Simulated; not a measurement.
**CsCl-type TlCl**

All values below come from r²SCAN0 (plane waves, PAW).

Settings: plane-wave cutoff 600 eV, 6×6×6 k mesh, scalar-relativistic PAW data made under PBE.

Cell (relaxed at this level):

```
TlCl
1.0
    3.84271     0.00000     0.00000
    0.00000     3.84271     0.00000
    0.00000     0.00000     3.84271
Tl Cl
1 1
Direct
  0.00000   0.00000   0.00000
  0.50000   0.50000   0.50000
```

| Quantity | Value |
|---|---|
| elastic constant C11 | 47.3 GPa |
| elastic constant C12 | 17.6 GPa |
| elastic constant C44 | 9.10 GPa |
| Voigt–Reuss–Hill bulk modulus | 27.5 GPa |
| Voigt–Reuss–Hill shear modulus (Hill average) | 11.1 GPa |
| Young modulus | 29.3 GPa |
| Poisson ratio | 0.322 |

Elastic constants are with the ions relaxed.

Spin–orbit coupling is not included; it can shift volumes and moduli of such heavy elements.

Static lattice: no zero-point or thermal effects.

It cost around 30 core-minutes (rough) of CPU time.

The program is a code for electronic structure.
